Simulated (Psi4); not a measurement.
# HOF (hypofluorous acid): HF/STO-3G

What is the vertical singlet–triplet gap of HOF (hypofluorous acid) at HF/STO-3G? 

The results are computed with Psi4 1.11.

1 further run of the same task is left out (set aside as unsound or not needed).

## Step 1: Starting point

HOF has 3 atoms, charge 0, and is taken as a singlet. SMILES: `OF`. The shape is that of a PBE0-D4/def2-TZVP optimisation.

Bond lengths: O1–F2 1.406 Å, O1–H3 0.969 Å. Angles: F2–O1–H3 99.1°.

## Step 2: Energy and gradient at HF/STO-3G

fho.xyz reads:

```xyz
3
FHO
O      0.430590    -0.210340     0.216330
F     -0.221910     1.014620    -0.010980
H     -0.208690    -0.804280    -0.205350
```

fho.py reads:

```python
import psi4

psi4.set_memory('2200 MB')
psi4.set_num_threads(1)
psi4.set_output_file('fho.out', False)

with open('fho.xyz') as f:
    atoms = ''.join(f.readlines()[2:])
m = psi4.geometry('0 1\n' + atoms + 'symmetry c1\nno_reorient\nno_com')

psi4.set_options({
    'basis': 'STO-3G',
    'puream': True,
    'e_convergence': 1e-09,
    'd_convergence': 1e-08,
    'scf_type': 'pk',
})

E = psi4.gradient("hf", molecule=m)
print('gradient / Eh bohr^-1')
print(E.np.round(6))
for k, v in sorted(psi4.core.scalar_variables().items()):
    print(f'{k:45s} {v:18.10f}')
```

Started as:

```sh
$ python fho.py
```

fho.out:

```text
[...]
  Running in c1 symmetry.
[...]
  Nuclear repulsion =   34.062701107921036
[...]
  Multiplicity = 1
[...]
  Nalpha       = 9
  Nbeta        = 9
[...]
    Number of basis functions: 11
[...]
   @RHF iter   1:  -172.34253737314083   -1.16077e+00   1.45247e-02 ADIIS/DIIS
[...]
   @RHF iter  10:  -172.36895043939731   -3.97904e-13   3.70265e-09 DIIS
[...]
    Orbital Energies [Eh]
    ---------------------
    Doubly Occupied:
       1A    -25.990223     2A    -20.351579     3A     -1.544882
       4A     -1.200787     5A     -0.634288     6A     -0.567435
       7A     -0.527950     8A     -0.445499     9A     -0.393015
[...]
  @RHF Final Energy:  -172.36895043939731
   => Energetics <=
    Nuclear Repulsion Energy =             34.0627011079210362
    One-Electron Energy =                -309.5519875388657738
    Two-Electron Energy =                 103.1203359915474493
    Total Energy =                       -172.3689504393972811
[...]
 Multipole Moments:
 ------------------------------------------------------------------------------------
     Multipole            Electronic (a.u.)      Nuclear  (a.u.)        Total (a.u.)
 ------------------------------------------------------------------------------------
 L = 1.  Multiply by 2.5417464519 to convert [e a0] to [Debye]
 Dipole X            :         -2.7089324            2.3410683           -0.3678641
 Dipole Y            :        -12.9351158           12.5564364           -0.3786794
 Dipole Z            :         -2.9423801            2.6956376           -0.2467425
 Magnitude           :                                                    0.5827555
[...]
  -Total Gradient:
     Atom            X                  Y                   Z
    ------   -----------------  -----------------  -----------------
       1        0.004779773738    -0.091153470002    -0.007449208448
       2       -0.034026817070     0.058993088034    -0.012395802819
       3        0.029247043332     0.032160381968     0.019845011267
[...]
```

Standard output:

```text
gradient / Eh bohr^-1
[[ 0.00478  -0.091153 -0.007449]
 [-0.034027  0.058993 -0.012396]
 [ 0.029247  0.03216   0.019845]]
CURRENT ENERGY                                   -172.3689504394
CURRENT REFERENCE ENERGY                         -172.3689504394
DD SOLVATION ENERGY                                 0.0000000000
HF KINETIC ENERGY                                 170.5563653246
HF POTENTIAL ENERGY                              -342.9253157640
HF TOTAL ENERGY                                  -172.3689504394
HF VIRIAL RATIO                                     2.0106274844
NUCLEAR REPULSION ENERGY                           34.0627011079
ONE-ELECTRON ENERGY                              -309.5519875389
PCM POLARIZATION ENERGY                             0.0000000000
PE ENERGY                                           0.0000000000
SCF ITERATION ENERGY                             -172.3689504394
SCF ITERATIONS                                     10.0000000000
SCF TOTAL ENERGY                                 -172.3689504394
TWO-ELECTRON ENERGY                               103.1203359915
```

Run time: 1.4 s. Hardware: 1 thread of Intel Xeon Platinum 8488C (Sapphire Rapids), shared host; peak memory 0.18 GiB.

## Step 3: The triplet, same level

fho.in reads:

```
memory 2.2 GB

molecule m {
  0 3
  O
  F 1 R2
  H 1 R3 2 A3

  R2 = 1.406397
  R3 = 0.969153
  A3 = 99.05738
  units angstrom
  symmetry c1
}

set basis STO-3G
set reference uhf
set puream true
set e_convergence 1e-09
set d_convergence 1e-08
set scf_type pk
set maxiter 100

gradient("hf")
```

Started as:

```sh
$ psi4 -n 1 fho.in fho.out
```

fho.out:

```text
[...]
  Running in c1 symmetry.
[...]
  Nuclear repulsion =   34.062705558208670
[...]
  Multiplicity = 3
[...]
  Nalpha       = 10
  Nbeta        = 8
[...]
    Number of basis functions: 11
[...]
   @UHF iter   1:  -172.14484486221818   -9.63072e-01   1.56258e-02 ADIIS/DIIS
[...]
   @UHF iter  18:  -172.19440042866103   -2.55795e-13   1.17711e-09 DIIS
[...]
   @S^2 Observed:                2.006317592E+00
[...]
    Orbital Energies [Eh]
    ---------------------
    Alpha Occupied:
       1A    -25.787255     2A    -20.397601     3A     -1.544140
       4A     -1.281331     5A     -0.700924     6A     -0.628436
       7A     -0.626566     8A     -0.395603     9A     -0.388919
      10A     -0.192505
    Alpha Virtual:
      11A      0.560833
    Beta Occupied:
       1A    -25.755245     2A    -20.355399     3A     -1.373162
[...]
  @UHF Final Energy:  -172.19440042866103
   => Energetics <=
    Nuclear Repulsion Energy =             34.0627055582086697
    One-Electron Energy =                -310.2992931566911352
    Two-Electron Energy =                 104.0421871698214318
    Total Energy =                       -172.1944004286610266
  UHF NO Occupations:
  HONO-2 :    8  A 1.9968362
  HONO-1 :    9  A 1.0000000
[...]
 Multipole Moments:
 ------------------------------------------------------------------------------------
     Multipole            Electronic (a.u.)      Nuclear  (a.u.)        Total (a.u.)
 ------------------------------------------------------------------------------------
 L = 1.  Multiply by 2.5417464519 to convert [e a0] to [Debye]
 Dipole X            :          0.3286738           -0.8972517           -0.5685780
 Dipole Y            :         -0.9286638            1.4689612            0.5402974
 Dipole Z            :          0.0000000            0.0000000            0.0000000
 Magnitude           :                                                    0.7843483
[...]
  -Total Gradient:
     Atom            X                  Y                   Z
    ------   -----------------  -----------------  -----------------
       1       -0.043459413072    -0.341162246426     0.000000000000
       2       -0.011422902461     0.366696871461    -0.000000000000
       3        0.054882315534    -0.025534625035     0.000000000000
[...]
```

Wall time 1.5 s (1 thread of Intel Xeon Platinum 8488C (Sapphire Rapids), shared host); peak memory 0.18 GiB.

## Step 4: Summary of results

Level: HF/STO-3G.

| quantity | value |
| --- | --- |
| singlet: total energy | -172.36895 Eh |
| singlet: dipole moment | 1.48 D |
| singlet: HOMO energy | -10.69 eV |
| singlet: LUMO energy | 11.78 eV |
| singlet: HOMO–LUMO gap | 22.47 eV |
| singlet: largest force on an atom | 4.709 eV/Å |
| triplet: total energy | -172.19440 Eh |
| triplet: dipole moment | 1.99 D |
| triplet: HOMO energy (highest over α and β) | -5.24 eV |
| triplet: LUMO energy (lowest over α and β) | 7.83 eV |
| triplet: ⟨S²⟩ | 2.006 |
| triplet: largest force on an atom | 18.865 eV/Å |
| vertical energy of the triplet above the singlet | 4.750 eV |

**Reading.** At this shape the triplet lies 4.75 eV (458 kJ/mol) above the singlet. The largest force (singlet) is 4.71 eV/Å: the shape isn't a stationary point for this species at this level. In a minimal basis such a difference can be off by several eV, whatever the method.
